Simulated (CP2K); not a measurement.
# C2H6S2 (dimethyl disulfide): a chain of runs, part 2 of 2

CP2K 2026.2. Earlier steps stand in the parts before.

## Step 4: The excited states at SVWN5/TZVP-MOLOPT-PBE-GTH (core potential, dipole form LENGTH) (run 7)

calc.inp

```
&global
 project_name calc
 run_type ENERGY
 print_level MEDIUM
&end global
&force_eval
 method QUICKSTEP
 &dft
  basis_set_file_name BASIS_MOLOPT_UZH
  potential_file_name POTENTIAL_UZH
  ! Quickstep
  &qs
   method GPW
   eps_default 1.0E-10
  &end qs
  &mgrid
   cutoff 600
   rel_cutoff 50
   ngrids 4
  &end mgrid
  ! isolated system
  &poisson
   periodic NONE
   poisson_solver WAVELET
  &end poisson
  &scf
   scf_guess ATOMIC
   eps_scf 1.0E-06
   max_scf 80
   &diagonalization
    algorithm STANDARD
   &end diagonalization
   &mixing
    method DIRECT_P_MIXING
    alpha 0.4
   &end mixing
  &end scf
  ! functional
  &xc
   &xc_functional
    &lda_x
    &end lda_x
    &lda_c_vwn
    &end lda_c_vwn
   &end xc_functional
  &end xc
  ! extra output
  &print
   &moments
    periodic F
    reference COM
    max_moment 1
   &end moments
   &mo ON
    energies T
    occupation_numbers T
    ndigits 6
    &each
     qs_scf 0
    &end each
    add_last NUMERIC
   &end mo
   &hirshfeld OFF
   &end hirshfeld
  &end print
 &end dft
 &subsys
  &cell
   abc 11.8 11.8 11.8
   periodic NONE
  &end cell
  &coord
   C     -1.051300     1.501800    -0.317200
   S      0.740400     1.356700    -0.153900
   S      0.967800    -0.119700     1.216900
   C      0.915200    -1.624600     0.221900
   H     -1.485400     0.595200    -0.738400
   H     -1.506100     1.726500     0.646700
   H     -1.228700     2.332500    -1.004300
   H      1.095800    -2.452600     0.911400
   H     -0.061400    -1.758100    -0.243200
   H      1.696600    -1.608900    -0.536800
  &end coord
  &topology
   &center_coordinates
   &end center_coordinates
  &end topology
  &kind C
   basis_set TZVP-MOLOPT-PBE-GTH-q4
   potential GTH-PBE-q4
  &end kind
  &kind S
   basis_set TZVP-MOLOPT-PBE-GTH-q6
   potential GTH-PBE-q6
  &end kind
  &kind H
   basis_set TZVP-MOLOPT-PBE-GTH-q1
   potential GTH-PBE-q1
  &end kind
 &end subsys
 &properties
  &tddfpt
   nstates 4
   max_iter 50
   convergence [eV] 1.0E-04
   &dipole_moments
    dipole_form LENGTH
   &end dipole_moments
  &end tddfpt
 &end properties
&end force_eval
```

Command:

```bash
$ OMP_NUM_THREADS=2 cp2k.psmp -i calc.inp -o calc.out
```

The program printed:

```text
CP2K| version string:                                       CP2K version 2026.2
[...]
 GLOBAL| Method name                                                        CP2K
[...]
 GLOBAL| Run type                                                         ENERGY
[...]
 DFT| Spin restricted Kohn-Sham (RKS) calculation                            RKS
 DFT| Multiplicity                                                             1
[...]
 DFT| Charge                                                                   0
[...]
 FUNCTIONAL| LDA_X:
[...]
 FUNCTIONAL| LDA_C_VWN:
[...]
 QS| Method:                                                                 GPW
[...]
 QS| Density cutoff [a.u.]:                                                300.0
[...]
 QS| Relative density cutoff [a.u.]:                                        25.0
[...]
                             - Atoms:                                         10
[...]
                             - Spherical basis functions:                    104
[...]
 Number of electrons:                                                         26
[...]
     1 P_Mix/Diag. 0.40E+00    4.0     0.73520828       -34.8464670628 -3.48E+01
[...]
    13 DIIS/Diag.  0.87E-06    3.0     0.00000079       -35.1693149085 -1.46E-12
  *** SCF run converged in    13 steps ***
[...]
  Overlap energy of the core charge distribution:               0.00000190716004
  Self energy of the core charge distribution:                -83.44712234185954
  Core Hamiltonian energy:                                     22.00022301461807
  Hartree energy:                                              36.18864953775078
  Exchange-correlation energy:                                 -9.91106702619083
  Total energy:                                               -35.16931490852148
[...]
  Dipole moment [Debye]
    X= -0.1484035E+01 Y= -0.1094272E+01 Z= -0.9320473E+00  Total=      2.0660360
[...]
 TDDFPT|                               1       104        13        91       104
[...]
 TDDFPT|      1       4.70043  -6.0776E-03  1.5379E-01 -1.7080E-01   6.08741E-03
 TDDFPT|      2       4.78730   5.3133E-02  3.9118E-02  3.3506E-02   6.42265E-04
 TDDFPT|      3       6.01035  -6.8700E-02 -4.9812E-02 -4.2989E-02   1.33248E-03
 TDDFPT|      4       6.22654   2.0383E-01 -3.6910E-01  1.0933E-01   2.89431E-02
[...]
 ENERGY| Total FORCE_EVAL ( QS ) energy [hartree]            -35.169314908521478
[...]
```

It took 2.4 min on 2 threads of AMD EPYC 9R14 (Zen 4), shared host; peak memory 2.2 GiB.

The roots found:

| excited state | energy (eV) | strength |
| --- | --- | --- |
| 1 | 4.700 | 0.0061 |
| 2 | 4.787 | 0.0006 |
| 3 | 6.010 | 0.0013 |
| 4 | 6.227 | 0.0289 |

## Step 5: The excited states at SVWN5/TZVP-MOLOPT-PBE-GTH (core potential, dipole form LENGTH) (run 8)

run.inp

```
&GLOBAL
    PROJECT_NAME run
    RUN_TYPE ENERGY
    PRINT_LEVEL MEDIUM
&END

&FORCE_EVAL
    METHOD QUICKSTEP
    &DFT
        BASIS_SET_FILE_NAME BASIS_MOLOPT_UZH
        POTENTIAL_FILE_NAME POTENTIAL_UZH
        ! Quickstep
        &QS
            METHOD GPW
            EPS_DEFAULT 1.0E-10
        &END
        ! real-space grids
        &MGRID
            CUTOFF 800
            REL_CUTOFF 50
            NGRIDS 4
        &END
        &POISSON
            PERIODIC NONE
            POISSON_SOLVER WAVELET
        &END
        ! SCF settings
        &SCF
            SCF_GUESS ATOMIC
            EPS_SCF 1.0E-06
            MAX_SCF 80
            &DIAGONALIZATION
                ALGORITHM STANDARD
            &END
            &MIXING
                METHOD DIRECT_P_MIXING
                ALPHA 0.4
            &END
        &END
        &XC
            &XC_FUNCTIONAL
                &LDA_X
                &END
                &LDA_C_VWN
                &END
            &END
        &END
        &PRINT
            &MOMENTS
                PERIODIC F
                REFERENCE COM
                MAX_MOMENT 1
            &END
            &MO ON
                ENERGIES T
                OCCUPATION_NUMBERS T
                NDIGITS 6
                &EACH
                    QS_SCF 0
                &END
                ADD_LAST NUMERIC
            &END
            &HIRSHFELD OFF
            &END
        &END
    &END
    ! structure
    &SUBSYS
        ! vacuum box
        &CELL
            ABC 11.8 11.8 11.8
            PERIODIC NONE
        &END
        &COORD
            C     -1.051300     1.501800    -0.317200
            S      0.740400     1.356700    -0.153900
            S      0.967800    -0.119700     1.216900
            C      0.915200    -1.624600     0.221900
            H     -1.485400     0.595200    -0.738400
            H     -1.506100     1.726500     0.646700
            H     -1.228700     2.332500    -1.004300
            H      1.095800    -2.452600     0.911400
            H     -0.061400    -1.758100    -0.243200
            H      1.696600    -1.608900    -0.536800
        &END
        &TOPOLOGY
            &CENTER_COORDINATES
            &END
        &END
        &KIND C
            BASIS_SET TZVP-MOLOPT-PBE-GTH-q4
            POTENTIAL GTH-PBE-q4
        &END
        &KIND S
            BASIS_SET TZVP-MOLOPT-PBE-GTH-q6
            POTENTIAL GTH-PBE-q6
        &END
        &KIND H
            BASIS_SET TZVP-MOLOPT-PBE-GTH-q1
            POTENTIAL GTH-PBE-q1
        &END
    &END
    &PROPERTIES
        ! excited states
        &TDDFPT
            NSTATES 4
            MAX_ITER 50
            CONVERGENCE [eV] 1.0E-04
            &DIPOLE_MOMENTS
                DIPOLE_FORM LENGTH
            &END
        &END
    &END
&END
```

Command:

```bash
$ OMP_NUM_THREADS=2 cp2k.psmp run.inp > run.out
```

The program printed:

```text
CP2K| version string:                                       CP2K version 2026.2
[...]
 GLOBAL| Method name                                                        CP2K
[...]
 GLOBAL| Run type                                                         ENERGY
[...]
 DFT| Spin restricted Kohn-Sham (RKS) calculation                            RKS
 DFT| Multiplicity                                                             1
[...]
 DFT| Charge                                                                   0
[...]
 FUNCTIONAL| LDA_X:
[...]
 FUNCTIONAL| LDA_C_VWN:
[...]
 QS| Method:                                                                 GPW
[...]
 QS| Density cutoff [a.u.]:                                                400.0
[...]
 QS| Relative density cutoff [a.u.]:                                        25.0
[...]
                             - Atoms:                                         10
[...]
                             - Spherical basis functions:                    104
[...]
 Number of electrons:                                                         26
[...]
     1 P_Mix/Diag. 0.40E+00    7.6     0.73520832       -34.8464671220 -3.48E+01
[...]
    13 DIIS/Diag.  0.87E-06    5.8     0.00000079       -35.1693155017 -1.46E-12
  *** SCF run converged in    13 steps ***
[...]
  Overlap energy of the core charge distribution:               0.00000190716004
  Self energy of the core charge distribution:                -83.44712234185954
  Core Hamiltonian energy:                                     22.00022460287343
  Hartree energy:                                              36.18864810517586
  Exchange-correlation energy:                                 -9.91106777505656
  Total energy:                                               -35.16931550170678
[...]
  Dipole moment [Debye]
    X= -0.1484034E+01 Y= -0.1094278E+01 Z= -0.9320501E+00  Total=      2.0660393
[...]
 TDDFPT|                               1       104        13        91       104
[...]
 TDDFPT|      1       4.70043  -6.0780E-03  1.5379E-01 -1.7080E-01   6.08740E-03
 TDDFPT|      2       4.78730   5.3133E-02  3.9121E-02  3.3504E-02   6.42266E-04
 TDDFPT|      3       6.01035  -6.8701E-02 -4.9812E-02 -4.2989E-02   1.33249E-03
 TDDFPT|      4       6.22654   2.0383E-01 -3.6910E-01  1.0933E-01   2.89433E-02
[...]
 ENERGY| Total FORCE_EVAL ( QS ) energy [hartree]            -35.169315501706777
[...]
```

Wall time 4.7 min (2 threads of AMD EPYC 9R14 (Zen 4), shared host); peak memory 3.6 GiB.

The roots found:

| excited state | energy (eV) | strength |
| --- | --- | --- |
| 1 | 4.700 | 0.0061 |
| 2 | 4.787 | 0.0006 |
| 3 | 6.010 | 0.0013 |
| 4 | 6.227 | 0.0289 |

## Step 6: Overview of the runs

| run | cutoff | energy (Eh) | dipole moment (D) | HOMO energy (eV) | lowest excitation energy (eV) | wall time |
| --- | --- | --- | --- | --- | --- | --- |
| 5 | 350 | -35.169315 | 2.07 | -5.52 | 4.70 | 62 s |
| 6 | 450 | -35.169315 | 2.07 | -5.52 | 4.70 | 98 s |
| 7 | 600 | -35.169315 | 2.07 | -5.52 | 4.70 | 2.4 min |
| 8 | 800 | -35.169316 | 2.07 | -5.52 | 4.70 | 4.7 min |

Convergence of the dipole moment of singlet C2H6S2 with the cutoff, against the last point:

| cutoff | from the last (D) | wall time |
| --- | --- | --- |
| 350 Ry | +0.0000 | 62 s |
| 450 Ry | +0.0000 | 98 s |
| 600 Ry | -0.0000 | 2.4 min |
| 800 Ry | +0.0000 | 4.7 min |

Convergence of the HOMO energy of singlet C2H6S2 with the cutoff, against the last point:

| cutoff | from the last (eV) | wall time |
| --- | --- | --- |
| 350 Ry | +0.0000 | 62 s |
| 450 Ry | +0.0000 | 98 s |
| 600 Ry | +0.0000 | 2.4 min |
| 800 Ry | +0.0000 | 4.7 min |

## Step 7: Outcome

What follows sums up all 2 parts.

| quantity | value |
| --- | --- |
| run 8, SVWN5/TZVP-MOLOPT-PBE-GTH: total energy | -35.16932 Eh |
| run 8, SVWN5/TZVP-MOLOPT-PBE-GTH: dipole moment | 2.07 D |
| run 8, SVWN5/TZVP-MOLOPT-PBE-GTH: HOMO energy | -5.52 eV |
| run 8, SVWN5/TZVP-MOLOPT-PBE-GTH: lowest excitation energy | 4.70 eV |

What this shows: The total energy agrees within 0.001 eV over the runs. All runs together took 9.8 min, the longest 4.7 min.
